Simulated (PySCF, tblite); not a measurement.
# CH3Cl: changes of charge, part 2 of 4

tblite 0.8.0 and PySCF 2.14.0. Atoms count from 0.

## 15. Single point (CH₃Cl+ (doublet), C[Cl+]): wB97X-D3(BJ)/ma-def2-TZVP

Geometry: PBE0-D3(BJ)/def2-SVP.

The job: settings as JSON, then the geometry in Å.

```
{"job": {"kind": "sp", "xc": "wB97X", "basis": "ma-def2-TZVP", "d3": "d3bj", "grid": 2}, "charge": 1, "multiplicity": 2}
C     -0.123347    -0.050332    -0.024170
Cl     1.498801     0.407677    -0.379170
H     -0.414879    -0.915517    -0.647816
H     -0.056462    -0.451875     1.031355
H     -0.785644     0.828899    -0.019992
```

Standard output:

```text
final grid: 39072 points
cycle   1  E = -499.7424509919  dE = -3.489e-02  |g| = 1.658e-01  |ddm| = 3.957e-01
cycle   2  E = -499.7488459748  dE = -6.395e-03  |g| = 1.056e-01  |ddm| = 2.126e-01
cycle   3  E = -499.7522326454  dE = -3.387e-03  |g| = 1.118e-02  |ddm| = 7.327e-02
cycle   4  E = -499.7523232902  dE = -9.064e-05  |g| = 5.364e-03  |ddm| = 9.431e-03
cycle   5  E = -499.7523614175  dE = -3.813e-05  |g| = 1.826e-03  |ddm| = 6.913e-03
cycle   6  E = -499.7523748391  dE = -1.342e-05  |g| = 9.042e-04  |ddm| = 4.626e-03
cycle   7  E = -499.7523776996  dE = -2.861e-06  |g| = 2.533e-04  |ddm| = 2.585e-03
cycle   8  E = -499.7523778533  dE = -1.536e-07  |g| = 6.494e-05  |ddm| = 6.533e-04
cycle   9  E = -499.7523778608  dE = -7.520e-09  |g| = 2.301e-05  |ddm| = 1.189e-04
converged SCF energy = -499.7523778608
```

Wall time 2.4 s (1 thread of Intel Xeon Platinum 8488C, shared host).

## 16. Single point (CH3Cl): wB97X-D3(BJ)/ma-def2-TZVP in acetonitrile

Geometry: PBE0-D3(BJ)/def2-SVP.

The job: settings as JSON, then the geometry in Å.

```
{"job": {"kind": "sp", "xc": "wB97X", "basis": "ma-def2-TZVP", "d3": "d3bj", "grid": 2, "solvent": "acetonitrile"}, "charge": 0, "multiplicity": 1}
C     -0.135067    -0.007836    -0.010637
Cl     1.635993     0.107458     0.036092
H     -0.431346    -0.657895    -0.843278
H     -0.492714    -0.430156     0.936672
H     -0.556491     0.995002    -0.153420
```

Standard output:

```text
final grid: 39072 points
cycle   1  E = -500.1734128228  dE = -5.418e-04  |g| = 1.190e-02  |ddm| = 6.241e-02
cycle   2  E = -500.1734733215  dE = -6.050e-05  |g| = 6.871e-03  |ddm| = 2.511e-02
cycle   3  E = -500.1734859169  dE = -1.260e-05  |g| = 2.180e-03  |ddm| = 7.339e-03
cycle   4  E = -500.1734891021  dE = -3.185e-06  |g| = 5.271e-04  |ddm| = 6.171e-03
cycle   5  E = -500.1734892509  dE = -1.488e-07  |g| = 1.450e-04  |ddm| = 1.238e-03
cycle   6  E = -500.1734892580  dE = -7.188e-09  |g| = 2.837e-05  |ddm| = 1.763e-04
converged SCF energy = -500.1734892580
```

It took 1.3 s on 1 thread of Intel Xeon Platinum 8488C, shared host.

## 17. Single point (CH3Cl+ (doublet), C[Cl+]): wB97X-D3(BJ)/ma-def2-TZVP in acetonitrile

Geometry: PBE0-D3(BJ)/def2-SVP.

The job: settings as JSON, then the geometry in Å.

```
{"job": {"kind": "sp", "xc": "wB97X", "basis": "ma-def2-TZVP", "d3": "d3bj", "grid": 2, "solvent": "acetonitrile"}, "charge": 1, "multiplicity": 2}
C     -0.123347    -0.050332    -0.024170
Cl     1.498801     0.407677    -0.379170
H     -0.414879    -0.915517    -0.647816
H     -0.056462    -0.451875     1.031355
H     -0.785644     0.828899    -0.019992
```

Standard output:

```text
final grid: 39072 points
cycle   1  E = -499.8593370985  dE = -2.441e-04  |g| = 7.075e-03  |ddm| = 3.369e-02
cycle   2  E = -499.8593595294  dE = -2.243e-05  |g| = 4.299e-03  |ddm| = 1.013e-02
cycle   3  E = -499.8593689618  dE = -9.432e-06  |g| = 1.054e-03  |ddm| = 2.875e-03
cycle   4  E = -499.8593703580  dE = -1.396e-06  |g| = 4.009e-04  |ddm| = 1.535e-03
cycle   5  E = -499.8593708851  dE = -5.271e-07  |g| = 2.333e-04  |ddm| = 8.748e-04
cycle   6  E = -499.8593711074  dE = -2.223e-07  |g| = 8.337e-05  |ddm| = 6.839e-04
cycle   7  E = -499.8593711344  dE = -2.703e-08  |g| = 2.157e-05  |ddm| = 2.710e-04
cycle   8  E = -499.8593711364  dE = -1.986e-09  |g| = 1.208e-05  |ddm| = 7.016e-05
converged SCF energy = -499.8593711364
```

Wall time 2.3 s (1 thread of Intel Xeon Platinum 8488C, shared host).

## 18. Changes of charge: wB97X-D3(BJ)/ma-def2-TZVP

This step combines the energies above: geometries from PBE0-D3(BJ)/def2-SVP, zero-point and thermal terms from PBE0-D3(BJ)/def2-SVP.

The job: settings as JSON, then the geometry in Å.

```
{"job": {"kind": "rx", "dirs": [1], "geom": {"xc": "PBE0", "basis": "def2-SVP", "d3": "d3bj", "grid": 1}, "hess": 1, "level": {"xc": "wB97X", "basis": "ma-def2-TZVP", "d3": "d3bj", "solvents": ["acetonitrile"]}}, "charge": 0, "multiplicity": 1}
C     -0.135067    -0.007836    -0.010637
Cl     1.635993     0.107458     0.036092
H     -0.431346    -0.657895    -0.843278
H     -0.492714    -0.430156     0.936672
H     -0.556491     0.995002    -0.153420
```

Output (the driver's rows laid out field by field):

```text
ionisation and electron attachment, wB97X-D3(BJ)/ma-def2-TZVP // PBE0-D3(BJ)/def2-SVP

row 1
  change                  oxidation
  charge                  1
  multiplicity            2
  vertical_ev             11.4158
  vertical_s2             0.754
  formula                 CH3Cl
  smiles                  C[Cl+]
  kept                    yes
  pieces                  1
  point_group             Cs
  faults                  imaginary_mode
  adiabatic_electronic_ev 11.3462
  adiabatic_ev            11.2084
  free_energy_ev          11.1471
  s2                      0.754
  bonds_moved             0 1 1.775 1.723; 0 3 1.097 1.131; 0 2 1.097 1.106
  spin_on                 1 Cl 0.831; 3 H 0.087
  charge_moved            1 Cl 0.734; 3 H 0.112; 2 H 0.086
  vertical_back_ev        11.2029
  relaxation_parent_ev    0.1433
  relaxation_ion_ev       0.0695
  reorganisation_ev       0.2128
  solution                solvent acetonitrile, absolute_potential_v 8.3484, solvation_parent_kj -10.88, solvation_ion_kj -280.91
```

Wall time 82 s (1 thread of Intel Xeon Platinum 8488C, shared host).

Energy taken up on oxidation, or given off on reduction (eV; adiabatic with zero-point energy):

| change | product | vertical | adiabatic | free energy | reorganisation | ⟨S²⟩ |
| --- | --- | --- | --- | --- | --- | --- |
| oxidation (multiplicity 2) | C[Cl+] | 11.42 | 11.21 | 11.15 | 0.21 | 0.75 |

On oxidation to multiplicity 2 charge changes most on Cl1 (+0.73 e), H3 (+0.11 e), H2 (+0.09 e); the spin sits on Cl1 (0.83), H3 (0.09); the bond C0–Cl1 goes from 1.775 to 1.723 Å; the absolute potential is 8.35 V in acetonitrile.

The driver flags rows whose values are rough: an imaginary mode (oxidation).

## 19. Single point (CH₃Cl): LDA/def2-SVP

Geometry: PBE0-D3(BJ)/def2-SVP.

The job: settings as JSON, then the geometry in Å.

```
{"job": {"kind": "sp", "xc": "LDA", "basis": "def2-SVP", "grid": 2}, "charge": 0, "multiplicity": 1}
C     -0.135067    -0.007836    -0.010637
Cl     1.635993     0.107458     0.036092
H     -0.431346    -0.657895    -0.843278
H     -0.492714    -0.430156     0.936672
H     -0.556491     0.995002    -0.153420
```

Standard output:

```text
coarse grid: 4576 points
cycle   1  E = -497.9857879352  dE = -4.401e-02  |g| = 2.283e-01  |ddm| = 2.028e+00
cycle   2  E = -497.9841763638  dE =  1.612e-03  |g| = 2.547e-01  |ddm| = 5.982e-01
cycle   3  E = -498.0008414824  dE = -1.667e-02  |g| = 5.163e-02  |ddm| = 2.929e-01
cycle   4  E = -498.0014449097  dE = -6.034e-04  |g| = 1.871e-02  |ddm| = 7.036e-02
cycle   5  E = -498.0015389079  dE = -9.400e-05  |g| = 2.292e-03  |ddm| = 2.242e-02
cycle   6  E = -498.0015403340  dE = -1.426e-06  |g| = 3.072e-04  |ddm| = 2.449e-03
final grid: 39072 points
cycle   7  E = -498.0515739547  dE = -8.131e-06  |g| = 2.003e-03  |ddm| = 9.170e-03
cycle   8  E = -498.0515725624  dE =  1.392e-06  |g| = 3.090e-03  |ddm| = 4.151e-03
cycle   9  E = -498.0515749612  dE = -2.399e-06  |g| = 4.054e-04  |ddm| = 2.641e-03
cycle  10  E = -498.0515750119  dE = -5.062e-08  |g| = 5.128e-05  |ddm| = 6.146e-04
cycle  11  E = -498.0515750124  dE = -5.663e-10  |g| = 7.621e-06  |ddm| = 7.440e-05
converged SCF energy = -498.0515750124
```

It took 0.58 s on 1 thread of Intel Xeon Platinum 8488C, shared host.

## 20. Single point (CH₃Cl+ (doublet)): LDA/def2-SVP

Geometry: PBE0-D3(BJ)/def2-SVP, that of another charge or spin state.

The job: settings as JSON, then the geometry in Å.

```
{"job": {"kind": "sp", "xc": "LDA", "basis": "def2-SVP", "grid": 2}, "charge": 1, "multiplicity": 2}
C     -0.135067    -0.007836    -0.010637
Cl     1.635993     0.107458     0.036092
H     -0.431346    -0.657895    -0.843278
H     -0.492714    -0.430156     0.936672
H     -0.556491     0.995002    -0.153420
```

Standard output:

```text
final grid: 39072 points
cycle   1  E = -497.4455338045  dE =  1.498e-01  |g| = 5.296e-01  |ddm| = 1.241e+00
cycle   2  E = -497.0413561227  dE =  4.042e-01  |g| = 9.847e-01  |ddm| = 1.793e+00
cycle   3  E = -497.6206907464  dE = -5.793e-01  |g| = 1.825e-01  |ddm| = 1.094e+00
cycle   4  E = -497.6353629814  dE = -1.467e-02  |g| = 1.121e-01  |ddm| = 1.109e+00
cycle   5  E = -497.6404805069  dE = -5.118e-03  |g| = 5.682e-02  |ddm| = 1.082e+00
cycle   6  E = -497.6410050591  dE = -5.246e-04  |g| = 4.900e-02  |ddm| = 1.076e+00
cycle   7  E = -497.6414009372  dE = -3.959e-04  |g| = 4.273e-02  |ddm| = 1.077e+00
cycle   8  E = -497.6413989050  dE =  2.032e-06  |g| = 4.252e-02  |ddm| = 1.058e+00
cycle   9  E = -497.6414079850  dE = -9.080e-06  |g| = 4.263e-02  |ddm| = 5.149e-01
cycle  10  E = -497.6414876980  dE = -7.971e-05  |g| = 4.124e-02  |ddm| = 1.036e+00
cycle  11  E = -497.6414457264  dE =  4.197e-05  |g| = 4.186e-02  |ddm| = 1.076e+00
...
cycle 153  E = -497.6426196309  dE = -4.957e-08  |g| = 2.794e-04  |ddm| = 3.117e-04
cycle 154  E = -497.6426196680  dE = -3.714e-08  |g| = 2.728e-04  |ddm| = 3.063e-04
cycle 155  E = -497.6426197145  dE = -4.650e-08  |g| = 2.319e-04  |ddm| = 2.969e-04
cycle 156  E = -497.6426197270  dE = -1.252e-08  |g| = 3.002e-04  |ddm| = 3.235e-04
cycle 157  E = -497.6426197664  dE = -3.935e-08  |g| = 2.885e-04  |ddm| = 3.118e-04
cycle 158  E = -497.6426196461  dE =  1.203e-07  |g| = 5.849e-04  |ddm| = 5.228e-04
cycle 159  E = -497.6426196489  dE = -2.802e-09  |g| = 6.381e-04  |ddm| = 4.325e-04
cycle 160  E = -497.6426197441  dE = -9.519e-08  |g| = 5.736e-04  |ddm| = 4.133e-04
not converged; second-order solver
second-order solver failed: KeyError
SCF not converged, last energy = -497.6426197441
```

Run time: 11 s. Hardware: 1 thread of Intel Xeon Platinum 8488C, shared host.

**What went wrong.** After 160 cycles the gradient is still 5.7e-04. Numbers printed on the way are no properties of the molecule.

## 21. Single point (CH₃Cl): LDA/def2-SVP

Geometry: PBE0-D3(BJ)/def2-SVP, that of another charge or spin state.

The job: settings as JSON, then the geometry in Å.

```
{"job": {"kind": "sp", "xc": "LDA", "basis": "def2-SVP", "grid": 2}, "charge": 0, "multiplicity": 1}
C     -0.123347    -0.050332    -0.024170
Cl     1.498801     0.407677    -0.379170
H     -0.414879    -0.915517    -0.647816
H     -0.056462    -0.451875     1.031355
H     -0.785644     0.828899    -0.019992
```

Standard output:

```text
coarse grid: 4576 points
cycle   1  E = -497.9809367690  dE = -5.820e-03  |g| = 2.319e-01  |ddm| = 2.044e+00
cycle   2  E = -497.9772387726  dE =  3.698e-03  |g| = 2.724e-01  |ddm| = 6.271e-01
cycle   3  E = -497.9964305902  dE = -1.919e-02  |g| = 5.421e-02  |ddm| = 3.091e-01
cycle   4  E = -497.9971207373  dE = -6.901e-04  |g| = 1.633e-02  |ddm| = 7.291e-02
cycle   5  E = -497.9971908403  dE = -7.010e-05  |g| = 2.131e-03  |ddm| = 1.995e-02
cycle   6  E = -497.9971920542  dE = -1.214e-06  |g| = 2.857e-04  |ddm| = 2.292e-03
final grid: 39072 points
cycle   7  E = -498.0477182283  dE = -7.327e-06  |g| = 1.592e-03  |ddm| = 7.390e-03
cycle   8  E = -498.0477171222  dE =  1.106e-06  |g| = 2.619e-03  |ddm| = 3.325e-03
cycle   9  E = -498.0477188552  dE = -1.733e-06  |g| = 2.123e-04  |ddm| = 2.241e-03
cycle  10  E = -498.0477188690  dE = -1.382e-08  |g| = 3.989e-05  |ddm| = 3.333e-04
cycle  11  E = -498.0477188694  dE = -4.204e-10  |g| = 5.444e-06  |ddm| = 6.051e-05
converged SCF energy = -498.0477188694
```

Run time: 0.6 s. Hardware: 1 thread of Intel Xeon Platinum 8488C, shared host.

## 22. Single point (CH₃Cl+ (doublet), C[Cl+]): LDA/def2-SVP

Geometry: PBE0-D3(BJ)/def2-SVP.

The job: settings as JSON, then the geometry in Å.

```
{"job": {"kind": "sp", "xc": "LDA", "basis": "def2-SVP", "grid": 2}, "charge": 1, "multiplicity": 2}
C     -0.123347    -0.050332    -0.024170
Cl     1.498801     0.407677    -0.379170
H     -0.414879    -0.915517    -0.647816
H     -0.056462    -0.451875     1.031355
H     -0.785644     0.828899    -0.019992
```

Standard output:

```text
final grid: 39072 points
cycle   1  E = -497.5169977862  dE =  8.827e-02  |g| = 4.426e-01  |ddm| = 8.580e-01
cycle   2  E = -497.2667390367  dE =  2.503e-01  |g| = 7.813e-01  |ddm| = 1.565e+00
cycle   3  E = -497.6378673756  dE = -3.711e-01  |g| = 1.296e-01  |ddm| = 1.337e+00
cycle   4  E = -497.6454529120  dE = -7.586e-03  |g| = 6.523e-02  |ddm| = 3.635e-01
cycle   5  E = -497.6451999842  dE =  2.529e-04  |g| = 4.428e-02  |ddm| = 6.854e-01
cycle   6  E = -497.6480731642  dE = -2.873e-03  |g| = 1.248e-02  |ddm| = 5.627e-01
cycle   7  E = -497.6482684395  dE = -1.953e-04  |g| = 3.734e-03  |ddm| = 1.172e-01
cycle   8  E = -497.6482722123  dE = -3.773e-06  |g| = 2.941e-03  |ddm| = 1.081e-02
cycle   9  E = -497.6482758416  dE = -3.629e-06  |g| = 1.672e-03  |ddm| = 1.210e-02
cycle  10  E = -497.6482781204  dE = -2.279e-06  |g| = 3.304e-04  |ddm| = 8.905e-03
cycle  11  E = -497.6482782025  dE = -8.216e-08  |g| = 7.355e-05  |ddm| = 8.502e-04
cycle  12  E = -497.6482782065  dE = -3.946e-09  |g| = 2.517e-05  |ddm| = 3.475e-04
converged SCF energy = -497.6482782065
```

Run time: 0.88 s. Hardware: 1 thread of Intel Xeon Platinum 8488C, shared host.

## 23. Changes of charge: LDA/def2-SVP

This step combines the energies above: geometries from PBE0-D3(BJ)/def2-SVP, zero-point and thermal terms from PBE0-D3(BJ)/def2-SVP.

The job: settings as JSON, then the geometry in Å.

```
{"job": {"kind": "rx", "dirs": [1], "geom": {"xc": "PBE0", "basis": "def2-SVP", "d3": "d3bj", "grid": 1}, "hess": 1, "level": {"xc": "LDA", "basis": "def2-SVP"}}, "charge": 0, "multiplicity": 1}
C     -0.135067    -0.007836    -0.010637
Cl     1.635993     0.107458     0.036092
H     -0.431346    -0.657895    -0.843278
H     -0.492714    -0.430156     0.936672
H     -0.556491     0.995002    -0.153420
```

Output (the driver's rows laid out field by field):

```text
ionisation and electron attachment, LDA/def2-SVP // PBE0-D3(BJ)/def2-SVP

row 1
  change                  oxidation
  charge                  1
  multiplicity            2
  vertical_s2             0.751
  formula                 CH3Cl
  smiles                  C[Cl+]
  kept                    yes
  pieces                  1
  point_group             Cs
  faults                  imaginary_mode
  adiabatic_electronic_ev 10.9743
  adiabatic_ev            10.8364
  free_energy_ev          10.7751
  s2                      0.751
  bonds_moved             0 1 1.775 1.723; 0 3 1.097 1.131; 0 2 1.097 1.106
  spin_on                 1 Cl 0.726; 0 C 0.129; 3 H 0.105
  charge_moved            1 Cl 0.649; 3 H 0.137; 2 H 0.099; 4 H 0.089
  vertical_back_ev        10.8693
  relaxation_parent_ev    0.1049
```

Run time: 13 s. Hardware: 1 thread of Intel Xeon Platinum 8488C, shared host.

Warnings kept with the result: an SCF of a piece did not converge or was refused.

The driver flags rows whose values are rough: an imaginary mode (oxidation).

## 24. Single point (CH₃Cl): r2SCAN-D3(BJ)/cc-pVDZ

Geometry: PBE0-D3(BJ)/def2-SVP.

The job: settings as JSON, then the geometry in Å.

```
{"job": {"kind": "sp", "xc": "r2SCAN", "basis": "cc-pVDZ", "d3": "d3bj", "grid": 3}, "charge": 0, "multiplicity": 1}
C     -0.135067    -0.007836    -0.010637
Cl     1.635993     0.107458     0.036092
H     -0.431346    -0.657895    -0.843278
H     -0.492714    -0.430156     0.936672
H     -0.556491     0.995002    -0.153420
```

Standard output:

```text
coarse grid: 18912 points
cycle   1  E = -500.0434507336  dE = -2.783e-02  |g| = 1.723e-01  |ddm| = 3.619e+00
cycle   2  E = -500.0463122892  dE = -2.862e-03  |g| = 1.515e-01  |ddm| = 8.203e-01
cycle   3  E = -500.0527656126  dE = -6.453e-03  |g| = 1.770e-02  |ddm| = 3.686e-01
cycle   4  E = -500.0528202533  dE = -5.464e-05  |g| = 9.983e-03  |ddm| = 3.546e-02
cycle   5  E = -500.0528468484  dE = -2.660e-05  |g| = 1.960e-03  |ddm| = 1.768e-02
cycle   6  E = -500.0528479719  dE = -1.124e-06  |g| = 2.281e-04  |ddm| = 3.777e-03
final grid: 62424 points
cycle   7  E = -500.0541633397  dE = -4.572e-07  |g| = 1.330e-03  |ddm| = 9.201e-03
cycle   8  E = -500.0541633173  dE =  2.242e-08  |g| = 1.310e-03  |ddm| = 6.405e-03
cycle   9  E = -500.0541637939  dE = -4.765e-07  |g| = 1.951e-04  |ddm| = 3.213e-03
cycle  10  E = -500.0541638044  dE = -1.054e-08  |g| = 2.144e-05  |ddm| = 3.163e-04
cycle  11  E = -500.0541638045  dE = -1.310e-10  |g| = 1.882e-06  |ddm| = 3.493e-05
converged SCF energy = -500.0541638045
```

It took 1.9 s on 1 thread of Intel Xeon Platinum 8488C, shared host.

## 25. Single point (CH₃Cl+ (doublet)): r2SCAN-D3(BJ)/cc-pVDZ

Geometry: PBE0-D3(BJ)/def2-SVP, that of another charge or spin state.

The job: settings as JSON, then the geometry in Å.

```
{"job": {"kind": "sp", "xc": "r2SCAN", "basis": "cc-pVDZ", "d3": "d3bj", "grid": 3}, "charge": 1, "multiplicity": 2}
C     -0.135067    -0.007836    -0.010637
Cl     1.635993     0.107458     0.036092
H     -0.431346    -0.657895    -0.843278
H     -0.492714    -0.430156     0.936672
H     -0.556491     0.995002    -0.153420
```

Standard output:

```text
final grid: 62424 points
cycle   1  E = -499.5224292266  dE =  7.327e-02  |g| = 4.064e-01  |ddm| = 1.578e+00
cycle   2  E = -499.3474517155  dE =  1.750e-01  |g| = 6.772e-01  |ddm| = 2.223e+00
cycle   3  E = -499.6360042710  dE = -2.886e-01  |g| = 9.940e-02  |ddm| = 1.234e+00
cycle   4  E = -499.6408053683  dE = -4.801e-03  |g| = 4.717e-02  |ddm| = 2.420e-01
cycle   5  E = -499.6420532873  dE = -1.248e-03  |g| = 6.469e-03  |ddm| = 7.072e-02
cycle   6  E = -499.6420794590  dE = -2.617e-05  |g| = 1.657e-03  |ddm| = 1.449e-02
cycle   7  E = -499.6420814897  dE = -2.031e-06  |g| = 2.872e-04  |ddm| = 4.131e-03
cycle   8  E = -499.6420816472  dE = -1.575e-07  |g| = 1.602e-04  |ddm| = 2.524e-03
cycle   9  E = -499.6420817592  dE = -1.120e-07  |g| = 1.271e-04  |ddm| = 2.359e-03
cycle  10  E = -499.6420818568  dE = -9.765e-08  |g| = 1.268e-04  |ddm| = 2.199e-03
cycle  11  E = -499.6420818734  dE = -1.655e-08  |g| = 1.265e-04  |ddm| = 3.712e-04
cycle  12  E = -499.6420821630  dE = -2.896e-07  |g| = 1.290e-04  |ddm| = 6.512e-03
cycle  13  E = -499.6420806884  dE =  1.475e-06  |g| = 1.310e-04  |ddm| = 3.351e-02
cycle  14  E = -499.6420792204  dE =  1.468e-06  |g| = 1.614e-04  |ddm| = 3.464e-02
cycle  15  E = -499.6420791269  dE =  9.351e-08  |g| = 1.789e-04  |ddm| = 2.155e-03
cycle  16  E = -499.6420782393  dE =  8.876e-07  |g| = 2.092e-04  |ddm| = 2.191e-02
cycle  17  E = -499.6420805814  dE = -2.342e-06  |g| = 1.992e-04  |ddm| = 5.666e-02
cycle  18  E = -499.6420826663  dE = -2.085e-06  |g| = 4.607e-04  |ddm| = 5.045e-02
cycle  19  E = -499.6420866344  dE = -3.968e-06  |g| = 1.121e-03  |ddm| = 1.069e-01
cycle  20  E = -499.6420748054  dE =  1.183e-05  |g| = 1.144e-04  |ddm| = 3.123e-01
cycle  21  E = -499.6420727409  dE =  2.065e-06  |g| = 4.519e-04  |ddm| = 7.597e-02
cycle  22  E = -499.6420702425  dE =  2.498e-06  |g| = 1.284e-03  |ddm| = 8.888e-02
cycle  23  E = -499.6420702568  dE = -1.426e-08  |g| = 1.292e-03  |ddm| = 3.900e-03
cycle  24  E = -499.6420712784  dE = -1.022e-06  |g| = 9.007e-04  |ddm| = 2.766e-02
cycle  25  E = -499.6420705076  dE =  7.708e-07  |g| = 1.201e-03  |ddm| = 2.102e-02
cycle  26  E = -499.6420708099  dE = -3.024e-07  |g| = 1.121e-03  |ddm| = 1.355e-02
cycle  27  E = -499.6420731121  dE = -2.302e-06  |g| = 2.604e-04  |ddm| = 7.698e-02
cycle  28  E = -499.6420720156  dE =  1.096e-06  |g| = 2.376e-04  |ddm| = 6.172e-02
cycle  29  E = -499.6420722720  dE = -2.563e-07  |g| = 7.940e-05  |ddm| = 1.448e-02
cycle  30  E = -499.6420711097  dE =  1.162e-06  |g| = 5.807e-04  |ddm| = 1.095e-01
cycle  31  E = -499.6420710955  dE =  1.419e-08  |g| = 5.991e-04  |ddm| = 7.900e-03
cycle  32  E = -499.6420706794  dE =  4.161e-07  |g| = 9.503e-04  |ddm| = 1.810e-02
cycle  33  E = -499.6420712137  dE = -5.343e-07  |g| = 4.744e-04  |ddm| = 1.458e-02
cycle  34  E = -499.6420713314  dE = -1.177e-07  |g| = 2.760e-04  |ddm| = 7.860e-03
cycle  35  E = -499.6420713905  dE = -5.907e-08  |g| = 7.514e-05  |ddm| = 4.399e-03
cycle  36  E = -499.6420713951  dE = -4.614e-09  |g| = 9.006e-06  |ddm| = 1.705e-03
converged SCF energy = -499.6420713951
```

Run time: 11 s. Hardware: 1 thread of Intel Xeon Platinum 8488C, shared host.

## 26. Single point (CH3Cl): r2SCAN-D3(BJ)/cc-pVDZ

Geometry: PBE0-D3(BJ)/def2-SVP, that of another charge or spin state.

The job: settings as JSON, then the geometry in Å.

```
{"job": {"kind": "sp", "xc": "r2SCAN", "basis": "cc-pVDZ", "d3": "d3bj", "grid": 3}, "charge": 0, "multiplicity": 1}
C     -0.123347    -0.050332    -0.024170
Cl     1.498801     0.407677    -0.379170
H     -0.414879    -0.915517    -0.647816
H     -0.056462    -0.451875     1.031355
H     -0.785644     0.828899    -0.019992
```

Standard output:

```text
coarse grid: 18912 points
cycle   1  E = -500.0376710338  dE =  1.192e-02  |g| = 1.749e-01  |ddm| = 3.620e+00
cycle   2  E = -500.0399714526  dE = -2.300e-03  |g| = 1.616e-01  |ddm| = 8.436e-01
cycle   3  E = -500.0472460191  dE = -7.275e-03  |g| = 2.309e-02  |ddm| = 3.810e-01
cycle   4  E = -500.0473566885  dE = -1.107e-04  |g| = 1.047e-02  |ddm| = 4.642e-02
cycle   5  E = -500.0473861686  dE = -2.948e-05  |g| = 1.704e-03  |ddm| = 1.875e-02
cycle   6  E = -500.0473869941  dE = -8.255e-07  |g| = 2.143e-04  |ddm| = 3.240e-03
final grid: 62424 points
cycle   7  E = -500.0487245420  dE = -4.754e-07  |g| = 1.365e-03  |ddm| = 9.382e-03
cycle   8  E = -500.0487245571  dE = -1.516e-08  |g| = 1.298e-03  |ddm| = 6.510e-03
cycle   9  E = -500.0487250209  dE = -4.638e-07  |g| = 1.406e-04  |ddm| = 3.200e-03
cycle  10  E = -500.0487250263  dE = -5.387e-09  |g| = 2.510e-05  |ddm| = 2.418e-04
converged SCF energy = -500.0487250263
```

Wall time 1.6 s (1 thread of Intel Xeon Platinum 8488C, shared host).

(Continued in part 3 of 4.)
